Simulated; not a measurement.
hcp Pb (model structure): properties by level of theory

```
level (code)         lattice constant a (Å)  c axis length (Å)
-------------------  ----------------------  -----------------
PBE                          3.533              5.899
PBEsol                       3.459              5.775
PBE-D3(BJ)                   3.478              5.796
```

In the relaxed PBE-D3(BJ) cell an interatomic distance lies near a switch of the dispersion term, which can shift that level's a and c.

The program's density-functional and Hartree–Fock values are scalar-relativistic unless marked +SOC, with PAW data made under PBE.

Computed values are for the static lattice.

A model structure was made by putting elements into a prototype or built by hand; it is no filed structure, need not be a known phase, and can be a saddle point held by its symmetry.

The program is a first-principles code.
